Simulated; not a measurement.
Results of r²SCAN-D4 (plane waves, PAW) for wurtzite ZnSe (metastable phase).

Settings: plane-wave cutoff 560 eV, 12×12×6 k mesh (along the axes of the cell as run), Fermi–Dirac smearing 0.01 eV, scalar-relativistic PAW data made under PBE.

Properties against volume:

Shape and atoms are relaxed at each volume.

```json
[
 {"V (Å³/atom)": "21.596", "P (GPa)": "2.98", "direct gap at Γ (eV)": "2.147", "c (Å)": "6.466", "a (Å)": "3.928"},
 {"V (Å³/atom)": "22.046", "P (GPa)": "1.41", "direct gap at Γ (eV)": "2.057", "c (Å)": "6.507", "a (Å)": "3.956"},
 {"V (Å³/atom)": "22.496", "P (GPa)": "0.00", "direct gap at Γ (eV)": "1.968", "c (Å)": "6.548", "a (Å)": "3.984"},
 {"V (Å³/atom)": "22.946", "P (GPa)": "-1.27", "direct gap at Γ (eV)": "1.883", "c (Å)": "6.588", "a (Å)": "4.011"},
 {"V (Å³/atom)": "23.396", "P (GPa)": "-2.40", "direct gap at Γ (eV)": "1.800", "c (Å)": "6.629", "a (Å)": "4.038"}
]
```

A straight line through the gaps at Γ against ln V gives a volume deformation potential dE_g(Γ)/d ln V of -4.3 eV: the gap at Γ widens under compression.

Note: the bulk modulus comes from volumes at which shape and atoms were relaxed.

Spin–orbit coupling is not included.
